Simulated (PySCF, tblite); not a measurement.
Complex of sulfur trioxide and cyanide

A gas-phase complex of sulfur trioxide and cyanide; charge -1, singlet. The structure comes from a short search (6 tight-binding starts) and was relaxed by PBE0-D3(BJ)/def2-SVPD; another way of binding may lie lower. Frequencies by PBE0-D3(BJ)/def2-SVPD show no clear imaginary mode.

| part | name | SMILES | atoms | charge | multiplicity |
| --- | --- | --- | --- | --- | --- |
| 1 | sulfur trioxide | O=S(=O)=O | 1–4 | 0 | 1 |
| 2 | cyanide | [C-]#N | 5–6 | -1 | 1 |

```tsv
atom	part	x (Å)	y (Å)	z (Å)
O1	1	0.334	-1.084	-0.758
S2	1	-0.147	0.305	-0.795
O3	1	-0.085	1.034	0.481
O4	1	0.237	1.078	-1.986
C5	2	-1.932	0.091	-1.033
N6	2	-3.073	-0.045	-1.187
```

```
contact  kind (by geometry)  distance (Å)  angle (°)
S2···C5                bond         1.814          -
```

The parts are joined by the bond S2–C5, so these are energies of forming such bonds; deforming the relaxed parts to their shape in the adduct costs 21.7 kcal/mol, which the interaction energies leave out.

Interaction energies are complex less parts, with the parts frozen as they stand in it; counterpoise-corrected, in kcal/mol (PySCF). The CCSD(T) estimate is Hartree-Fock/aug-cc-pVQZ, plus the MP2 correlation part extrapolated as X⁻³ from aug-cc-pVTZ and aug-cc-pVQZ, plus CCSD(T) less MP2 in aug-cc-pVDZ; noble-gas cores are frozen. It isn't the exact limit.

| level | interaction | superposition error removed |
| --- | --- | --- |
| Hartree-Fock/aug-cc-pVQZ | -91.62 | - |
| wB97M-D3(BJ)/def2-TZVPD | -86.21 | -0.83 |
| PBE0-D3(BJ)/def2-TZVPD | -92.01 | -0.81 |
| MP2/aug-cc-pVQZ | -86.00 | -1.16 |

What does CCSD(T) at its estimated basis limit give, and which of these levels comes nearest?

-86.56 kcal/mol. wB97M-D3(BJ)/def2-TZVPD is nearest, off by +0.35; the errors are Hartree-Fock/aug-cc-pVQZ -5.06, wB97M-D3(BJ)/def2-TZVPD +0.35, PBE0-D3(BJ)/def2-TZVPD -5.45, MP2/aug-cc-pVQZ +0.56.

What holds them together? Decompose the wB97M-D3(BJ)/def2-TZVPD energy: frozen parts, their antisymmetrised product, then relaxation.

electrostatic -199.7, Pauli repulsion +311.9, orbital relaxation -197.1, dispersion correction -2.1 kcal/mol, which sum to the value before the counterpoise correction; the Pauli term holds the exchange-correlation of the frozen density too. Of the attraction, 50 % is electrostatic, 49 % is orbital relaxation, 1 % is dispersion correction.

The parts were also relaxed and run alone, at the levels used for the complex: shieldings by PBE0/aug-pcSseg-2; core levels by delta-SCF with SCAN, aug-pcX-2 on the ionised atom and aug-pcseg-1 elsewhere, spin-free X2C (2p3/2 is the spin-free 2p value less a third of a first-order spin-orbit splitting).

What does binding change?


| property | alone | in the complex | change |
| --- | --- | --- | --- |
| shielding of S2 (ppm) | 37.0 | 165.2 | +128.2 |
| shielding of C5 (ppm) | 15.2 | 52.6 | +37.4 |
| O1 1s core level (eV) | 540.41 | 533.08 | -7.34 |
| S2 2p3/2 core level (eV) | 176.70 | 170.09 | -6.61 |
| C5 1s core level (eV) | 283.89 | 287.85 | +3.96 |

The core-hole state of C5 is spin-contaminated (⟨S²⟩ 0.83 against 0.75 for a pure doublet), so that value and differences from it are less sure.

What are the binding energy from relaxed parts (wB97M-D3(BJ)/def2-TZVPD), and ΔH and ΔG of association at 298.15 K and 1 atm?

-64.47 kcal/mol, -61.99 with zero-point energy; ΔH -62.9 and ΔG -52.3 kcal/mol, from harmonic vibrations by PBE0-D3(BJ)/def2-SVPD with low modes damped.
